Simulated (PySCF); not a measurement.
# One shape, several levels: C2H4 (ethylene)

Aim: a comparison of 6 runs (B3LYP/STO-6G, M06-2X/STO-6G, SVWN5/STO-6G, QCISD(T)/STO-6G, CISD/STO-6G, UCCSD(T)/STO-6G) of C2H4 (ethylene). Input form: a Python script.

The calculation is run with PySCF 2.14.0.

2 further runs of the same task are left out: 2 set aside as unsound or not needed.

## 1. Starting point

C2H4 has 6 atoms, charge 0, and is taken as a singlet. SMILES: `C=C`. The C2–H5 distance was set to 2.371 Å, away from the relaxed value. At this shape a bond of the SMILES string is far longer than usual.

Bond lengths: C1–C2 1.316 Å, C1–H3 1.078 Å, C1–H4 1.078 Å, C2–H6 1.078 Å. Angles: C1–C2–H6 122.0°, C2–C1–H3 122.0°, C2–C1–H4 122.0°, H3–C1–H4 116.0°.

## 2. The energy at B3LYP/STO-6G (run 1)

File job.py:

```python
from pyscf import gto, dft

mol = gto.M(
    atom='''
C      0.052200    -1.563620     0.749114
C      0.225730    -0.290110     1.033494
H      0.170260    -2.335840     1.491734
H     -0.217160    -1.896680    -0.239896
H     -0.029250     1.409080    -0.600620
H      0.493620     0.043020     2.022854
''',
    basis='sto-6g',
    verbose=3,
    charge=0,
    max_memory=1860,
)

mf = dft.RKS(mol)
mf.xc = 'b3lyp'
mf.conv_tol = 1e-10
mf.grids.level = 5
mf.kernel()
if not mf.converged:
    mf = mf.newton().run(mf.mo_coeff, mf.mo_occ)

energy = mf.e_tot
print(f'total energy: {energy:.8f} hartree')
```

Started as:

```bash
$ OMP_NUM_THREADS=1 python job.py
```

The program printed:

```text
converged SCF energy = -78.1426582643955
total energy: -78.14265826 hartree
```

Wall time 3.3 s (1 thread of Arm Neoverse V1, shared host); peak memory 0.18 GiB.

## 3. The energy at M06-2X/STO-6G (run 2)

File input.py:

```python
from pyscf import gto, dft

mol = gto.M(
    atom=[
    ('C', (0.052200, -1.563620, 0.749114)),
    ('C', (0.225730, -0.290110, 1.033494)),
    ('H', (0.170260, -2.335840, 1.491734)),
    ('H', (-0.217160, -1.896680, -0.239896)),
    ('H', (-0.029250, 1.409080, -0.600620)),
    ('H', (0.493620, 0.043020, 2.022854)),
],
    max_memory=1860,
    basis='sto-6g',
    charge=0,
    verbose=4,
)

mf = dft.RKS(mol)
mf.xc = 'm06-2x'
mf.conv_tol = 1e-10
mf.grids.level = 5
mf.kernel()
if not mf.converged:
    mf = mf.newton().run(mf.mo_coeff, mf.mo_occ)

etot = mf.e_tot
print('E(%s) = %.9f' % ('M06-2X', etot))
```

Started as:

```bash
$ OMP_NUM_THREADS=1 python input.py
```

The program printed:

```text
PySCF version 2.14.0

[... 73 lines left out ...]
converged SCF energy = -78.0743673218835
E(M06-2X) = -78.074367322
```

Wall time 3.9 s (1 thread of Arm Neoverse V1, shared host); peak memory 0.18 GiB.

Runs 3 to 4 aren't shown in full; the table further down has their settings and results.

## 4. A single-point energy at CISD/STO-6G (run 5)

File input.py:

```python
from pyscf import gto, scf, ci

mol = gto.M(
    atom='''
C    0.052200  -1.563620   0.749114
C    0.225730  -0.290110   1.033494
H    0.170260  -2.335840   1.491734
H   -0.217160  -1.896680  -0.239896
H   -0.029250   1.409080  -0.600620
H    0.493620   0.043020   2.022854
''',
    max_memory=1860,
    spin=0,
    verbose=4,
    basis='sto-6g',
)

hf = scf.RHF(mol)
hf.conv_tol = 1e-10
hf.kernel()
if not hf.converged:
    hf = hf.newton().run(hf.mo_coeff, hf.mo_occ)

cisd = ci.CISD(hf, frozen=2)
cisd.kernel()
e_final = cisd.e_tot
print(f'total energy: {e_final:.8f} hartree')
```

Started as:

```bash
$ OMP_NUM_THREADS=1 python input.py
```

The program printed:

```text
PySCF version 2.14.0

[... 58 lines left out ...]
converged SCF energy = -77.5064570593971
[... 1 line left out ...]
******** <class 'pyscf.ci.cisd.RCISD'> ********
CISD nocc = 6, nmo = 12
frozen orbitals 2
max_cycle = 50
direct = 0
conv_tol = 1e-09
max_cycle = 50
max_space = 12
lindep = 0
nroots = 1
Init t2, MP2 energy = -0.202109967442857
RCISD converged
E(RCISD) = -77.75288375577476  E_corr = -0.2464266963776556
total energy: -77.75288376 hartree
```

Run time: 0.92 s. Hardware: 1 thread of Arm Neoverse V1, shared host; peak memory 0.1 GiB.

## 5. The energy at UCCSD(T)/STO-6G (run 6)

File job.py:

```python
from pyscf import gto, scf, cc

mol = gto.M(
    atom='''
C    0.052200  -1.563620   0.749114
C    0.225730  -0.290110   1.033494
H    0.170260  -2.335840   1.491734
H   -0.217160  -1.896680  -0.239896
H   -0.029250   1.409080  -0.600620
H    0.493620   0.043020   2.022854
''',
    max_memory=1860,
    verbose=3,
    basis='sto-6g',
)

mf = scf.UHF(mol)
mf.conv_tol = 1e-10
mf.kernel()
if not mf.converged:
    mf = mf.newton().run(mf.mo_coeff, mf.mo_occ)
for _ in range(3):
    mo, _, stable, _ = mf.stability(return_status=True)
    if stable:
        break
    mf.kernel(mf.make_rdm1(mo, mf.mo_occ))

mycc = cc.CCSD(mf, frozen=2)
mycc.kernel()
e_t = mycc.ccsd_t()
etot = mycc.e_tot + e_t
print('E = %.10f Eh' % etot)
```

Started as:

```bash
$ OMP_NUM_THREADS=1 python job.py
```

The program printed:

```text
converged SCF energy = -77.5064570593959  <S^2> = 5.0716764e-11  2S+1 = 1
<class 'pyscf.scf.uhf.UHF'> wavefunction has an internal instability
converged SCF energy = -77.6605551046067  <S^2> = 1.3507557  2S+1 = 2.5304195
<class 'pyscf.scf.uhf.UHF'> wavefunction is stable in the internal stability analysis
E(UCCSD) = -77.79279820412964  E_corr = -0.1322430995229298
UCCSD(T) correction = -0.00174468948770872
E = -77.7945428936 Eh
```

It took 1.4 s on 1 thread of Arm Neoverse V1, shared host; peak memory 0.12 GiB.

## 6. All runs side by side

```tsv
run	level	integration grid	frozen core orbitals	energy (Eh)	dipole moment (D) of the reference	HOMO energy (eV)	LUMO energy (eV)	wall time
1	B3LYP/STO-6G	5	–	-78.142658	0.66	-4.95	-1.02	3.3 s
2	M06-2X/STO-6G	5	–	-78.074367	0.47	-5.90	0.34	3.9 s
3	SVWN5/STO-6G	5	–	-77.377029	0.51	-3.90	-1.31	4.2 s
4	QCISD(T)/STO-6G	–	2	-77.802954	0.62	-6.73	2.97	1.2 s
5	CISD/STO-6G	–	2	-77.752884	0.62	-6.73	2.97	0.92 s
6	UCCSD(T)/STO-6G	–	2	-77.794543	0.27	-10.00	7.80	1.4 s
```

## 7. Outcome

```
                                          quantity         value
                               run 6: total energy  -77.79454 Eh
       run 6: dipole moment (Hartree–Fock density)        0.27 D
        run 6: HOMO energy (Hartree–Fock orbitals)     -10.00 eV
        run 6: LUMO energy (Hartree–Fock orbitals)       7.80 eV
      run 6: HOMO–LUMO gap (Hartree–Fock orbitals)      17.81 eV
run 6: correlation energy (2 core orbitals frozen)    -134.0 mEh
                             run 6: (T) correction     -1.74 mEh
          run 6: ⟨S²⟩ of the reference determinant         1.351
                              run 6: T1 diagnostic         0.063
```

Over runs 1, 2, 3 the dipole moment (its size) runs from 0.47 D (M06-2X/STO-6G) to 0.66 D (B3LYP/STO-6G). Over runs 1, 2, 3 the HOMO–LUMO gap runs from 2.58 eV (SVWN5/STO-6G) to 6.24 eV (M06-2X/STO-6G). Totals of different functionals can't be ranked against each other. In runs 1, 2, 3, 4, 5, 6 the basis is minimal, so the values are rough. In runs 1, 2, 3, 4, 5 a closed-shell determinant meets a far-stretched bond, which it describes badly. Spin contamination of the reference: run 6 ⟨S²⟩ = 1.35. Where it is this large, the reference is a mixture of spin states, and values that rest on it are in doubt. All runs together took 15 s, the longest 4.2 s.
